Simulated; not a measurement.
in.yaml

```yaml
crystal:
  periodic: [false, false, false]
  atoms:
    - {symbol: B, position_ang: [0.000000, 0.000000, 0.000000]}
    - {symbol: B, position_ang: [0.000000, 0.000000, 1.948000]}
basis:
  gaussian: {orbitals: def2-SVPD, fitting: {mean_field: def2-universal-jkfit}, point_charges: [{charge: 1.00, position_ang: [3.934, -0.972, -0.277]}]}
magnetization: {spin_polarized: false, initial_magnetization: 2}
correlation: {method: sc_nevpt2, electrons: valence, active_space: {window: {electrons: 4, orbitals: 4}, states: [{multiplicity: 3, weights: [1, 1]}], root: 2}}
```

```sh
$ dft run in.yaml --threads 1 --pin off --events-out ev --progress --plain --max-ram 2393MiB
```

Q: What does the program do with this input?

A: Refused. The input was made wrong on purpose (root beyond the states), so the run isn't a sound calculation of what was asked.
```
Error: the active space averages no state 2, counted from zero
```

Cost: the calculation behind this (2 atoms in its input) lasted 0.03 s of wall time on one thread of Arm Neoverse V1. The host was shared, so the time is rough. The program was a development build.
